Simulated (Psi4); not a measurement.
# U-wB97M-V/3-21G (sweep point 2) run of CH2FO (SMILES [O]CF)

What is the energy change on altering one bond length of CH2FO at U-wB97M-V/3-21G (sweep point 2)? 

Program for the calculation: Psi4 1.11.

## (1) The structure to begin with

The species is CH2FO (5 atoms), meant as a doublet with charge 0. As SMILES, `[O]CF`. The shape is that of a PBE0-D4/def2-TZVP optimisation.

Bond lengths: O1–C2 1.303 Å, C2–F3 1.376 Å, C2–H4 1.109 Å, C2–H5 1.109 Å. Angles: O1–C2–F3 115.4°, O1–C2–H4 109.4°, O1–C2–H5 109.4°, F3–C2–H4 107.5°, F3–C2–H5 107.5°, H4–C2–H5 107.3°.

## (2) A single-point energy at U-wB97M-V/3-21G (sweep point 2)

File ch2fo.dat:

```
memory 1.6 GB

molecule mol {
  0 2
  O     -1.122700     0.202700     0.610000
  C     -0.009600    -0.012300    -0.033000
  F      1.105500    -0.174700     0.757200
  H     -0.112900    -0.924800    -0.655200
  H      0.189500     0.835500    -0.720300
  units angstrom
  symmetry c1
}

set globals {
  reference uks
  puream true
  scf_type pk
  dft_radial_points 99
  dft_spherical_points 590
  maxiter 150
}

E, wfn = energy("wb97m-v/3-21G", return_wfn=True)
```

Started as:

```console
psi4 -n 1 ch2fo.dat ch2fo.out
```

ch2fo.out (excerpt; [...] marks lines left out):

```text
[...]
  Running in c1 symmetry.
[...]
  Nuclear repulsion =   72.124732316924849
[...]
  Multiplicity = 2
[...]
  Nalpha       = 13
  Nbeta        = 12
[...]
    Number of basis functions: 31
[...]
   @UKS iter   1:  -212.94960973985727   -4.88147e-01   1.40582e-02 DIIS/ADIIS
[...]
   @UKS iter  10:  -213.05280607528502   -1.09721e-08   6.26061e-07 DIIS
[...]
   @S^2 Observed:                7.530437518E-01
[...]
    Orbital Energies [Eh]
    ---------------------
    Alpha Occupied:
       1A    -24.755925     2A    -19.305366     3A    -10.433091
       4A     -1.324671     5A     -1.200497     6A     -0.785699
       7A     -0.657166     8A     -0.620652     9A     -0.583733
      10A     -0.486692    11A     -0.462795    12A     -0.428314
      13A     -0.410193
    Alpha Virtual:
      14A      0.211026    15A      0.254557    16A      0.279057
      17A      0.352390    18A      0.774982    19A      0.804533
      20A      0.853014    21A      0.994088    22A      1.029853
      23A      1.502927    24A      1.573713    25A      1.614512
[...]
  @UKS Final Energy:  -213.05280607528502
   => Energetics <=
    Nuclear Repulsion Energy =             72.1247323169248489
    One-Electron Energy =                -436.7016156702258627
    Two-Electron Energy =                 169.5901799359552911
    DFT Exchange-Correlation Energy =     -18.1694508680638798
    Empirical Dispersion Energy =           0.0000000000000000
    VV10 Nonlocal Energy =                  0.1033482101245748
    Total Energy =                       -213.0528060752850195
[...]
 Multipole Moments:
 ------------------------------------------------------------------------------------
     Multipole            Electronic (a.u.)      Nuclear  (a.u.)        Total (a.u.)
 ------------------------------------------------------------------------------------
 L = 1.  Multiply by 2.5417464519 to convert [e a0] to [Debye]
 Dipole X            :          1.0464935           -1.0339204            0.0125731
 Dipole Y            :         -0.1215626            0.0880700           -0.0334926
 Dipole Z            :          1.5802489           -2.4280916           -0.8478428
 Magnitude           :                                                    0.8485972
[...]
```

Run time: 39 s. Hardware: 1 thread of AMD EPYC 9R14 (Zen 4), shared host; peak memory 0.77 GiB.

## (3) The distorted shape

File input.in:

```
memory 1.6 GB

molecule m {
  0 2
  O     -1.345325     0.245701     0.738603
  C     -0.009600    -0.012300    -0.033000
  F      1.105500    -0.174700     0.757200
  H     -0.112900    -0.924800    -0.655200
  H      0.189500     0.835500    -0.720300
  symmetry c1
}

set {
  basis                3-21G
  reference            uks
  puream               true
  scf_type             pk
  dft_radial_points    99
  dft_spherical_points 590
  maxiter              150
}

result, w = energy('wb97m-v', return_wfn=True)
```

Started as:

```console
psi4 input.in input.out -n 1
```

input.out (excerpt; [...] marks lines left out):

```text
[...]
  Running in c1 symmetry.
[...]
  Nuclear repulsion =   66.934803206343460
[...]
  Multiplicity = 2
[...]
  Nalpha       = 13
  Nbeta        = 12
[...]
    Number of basis functions: 31
[...]
   @UKS iter   1:  -212.92894670180817   -8.39779e-01   1.32176e-02 DIIS/ADIIS
[...]
   @UKS iter  11:  -213.03992870735439   -1.95342e-09   3.65745e-07 DIIS
[...]
   @S^2 Observed:                7.535176724E-01
[...]
    Orbital Energies [Eh]
    ---------------------
    Alpha Occupied:
       1A    -24.777163     2A    -19.307284     3A    -10.441854
       4A     -1.331549     5A     -1.108068     6A     -0.800091
       7A     -0.624619     8A     -0.605432     9A     -0.567365
      10A     -0.487696    11A     -0.456276    12A     -0.430603
      13A     -0.421240
    Alpha Virtual:
      14A      0.191317    15A      0.212232    16A      0.248942
      17A      0.255651    18A      0.764511    19A      0.798763
      20A      0.834307    21A      0.999862    22A      1.045488
      23A      1.547925    24A      1.550151    25A      1.606042
[...]
  @UKS Final Energy:  -213.03992870735439
   => Energetics <=
    Nuclear Repulsion Energy =             66.9348032063434601
    One-Electron Energy =                -426.5528917080185920
    Two-Electron Energy =                 164.5493380208130816
    DFT Exchange-Correlation Energy =     -18.0749401412423296
    Empirical Dispersion Energy =           0.0000000000000000
    VV10 Nonlocal Energy =                  0.1037619147499926
    Total Energy =                       -213.0399287073543917
[...]
 Multipole Moments:
 ------------------------------------------------------------------------------------
     Multipole            Electronic (a.u.)      Nuclear  (a.u.)        Total (a.u.)
 ------------------------------------------------------------------------------------
 L = 1.  Multiply by 2.5417464519 to convert [e a0] to [Debye]
 Dipole X            :          1.0886912           -0.9669544            0.1217368
 Dipole Y            :         -0.1263042            0.0751352           -0.0511690
 Dipole Z            :          1.6484167           -2.4667757           -0.8183590
 Magnitude           :                                                    0.8289448
[...]
```

Run time: 42 s. Hardware: 1 thread of AMD EPYC 9R14 (Zen 4), shared host; peak memory 0.76 GiB.

## (4) What came out

Level: U-wB97M-V/3-21G (sweep point 2).

| quantity | value |
| --- | --- |
| first shape: total energy | -213.05281 Eh |
| first shape: dipole moment | 2.16 D |
| first shape: HOMO energy (highest over α and β) | -10.93 eV |
| first shape: LUMO energy (lowest over α and β) | -1.20 eV |
| first shape: ⟨S²⟩ | 0.753 |
| distorted shape: total energy | -213.03993 Eh |
| distorted shape: dipole moment | 2.11 D |
| distorted shape: HOMO energy (highest over α and β) | -10.60 eV |
| distorted shape: LUMO energy (lowest over α and β) | -0.63 eV |
| distorted shape: ⟨S²⟩ | 0.754 |
| energy change with the O1–C2 bond stretched from 1.303 to 1.564 Å | 0.350 eV |

With the O1–C2 bond stretched from 1.303 to 1.564 Å the energy rises by 0.35 eV (8.1 kcal/mol). The first shape isn't relaxed at this level, so the change isn't measured from a minimum.
